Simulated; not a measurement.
Molecule: C$_{3}$H$_{5}$NSSi (charge 0, singlet). SMILES: [SiH3]c1sccn1
Geometry: optimised at B3LYP-D3(BJ)/def2-TZVP.
Unstable Hartree-Fock reference: [SiH3]c1nccs1.

Quantity: enthalpy of formation at 298 K (from the atomisation energy, B3LYP-D3(BJ)/def2-TZVP harmonic zero-point and thermal terms from the program, and the atoms' enthalpies of formation in the G2/97 table, which holds older values for B and Si; no spin-orbit terms, and no core term in the frozen-core levels), in kJ/mol. Correlated levels leave the core frozen unless marked. Open shells are spin-unrestricted. Spin-orbit coupling is left out. Non-relativistic. The coupled-cluster limit lacks core correlation, which all-electron functionals hold. CBS(X,Y): correlation extrapolated as X^-3; Hartree-Fock from the larger set. The bracket is a focal-point correction in the basis named.

```json
[
 {"level": "PBE-D4/def2-TZVPD", "program": "unnamed code + dftd4", "enthalpy of formation at 298 K (kJ/mol)": "12.8", "minus last row": "-169.8"},
 {"level": "r2SCANh/def2-TZVPD", "program": "unnamed code", "enthalpy of formation at 298 K (kJ/mol)": "195.6", "minus last row": "13.0"},
 {"level": "B2PLYP/def2-TZVPD", "program": "unnamed code", "enthalpy of formation at 298 K (kJ/mol)": "228.3", "minus last row": "45.7"},
 {"level": "RI-MP2/CBS(aug-cc-pV(T+d)Z,aug-cc-pV(Q+d)Z)", "program": "unnamed code", "enthalpy of formation at 298 K (kJ/mol)": "57.0", "minus last row": "-125.6"},
 {"level": "CCSD/cc-pV(T+d)Z", "program": "unnamed code", "enthalpy of formation at 298 K (kJ/mol)": "431.9", "minus last row": "249.3"},
 {"level": "RI-MP2/CBS(cc-pV(T+d)Z,cc-pV(Q+d)Z)+[CCSD(T)-MP2]/cc-pV(Q+d)Z", "program": "unnamed code", "enthalpy of formation at 298 K (kJ/mol)": "184.1", "minus last row": "1.5"},
 {"level": "CCSD(T)/CBS(aug-cc-pV(T+d)Z,aug-cc-pV(Q+d)Z)", "program": "unnamed code", "enthalpy of formation at 298 K (kJ/mol)": "182.6", "minus last row": "0.0"}
]
```
